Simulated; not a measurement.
**Diamond: smallest direct gap on the k points sampled by level of theory**

No measured value is used here.

| level (code) | value (eV) |
|---|---|
| LDA | (withheld) |
| PBE | 5.60 |
| r²SCAN | 5.88 |
| Hartree–Fock | 14.76 |
| G0W0@HSE06 | 7.90 ± 0.004 |

Q: Fill in the missing entries.

A: 
- LDA, value (eV): 5.54

Computed values are for a static lattice.  A ± on a computed value is a rough bar: the spread of its extrapolation, a floor set from checks against published values, or a statistical error. G0W0@HSE06: GW on a hybrid start was not checked against another program. Values are at the measured cell. Cutoffs and k meshes differ between the levels. The program's density-functional and Hartree–Fock values are scalar-relativistic unless marked +SOC, with PAW data made under PBE.
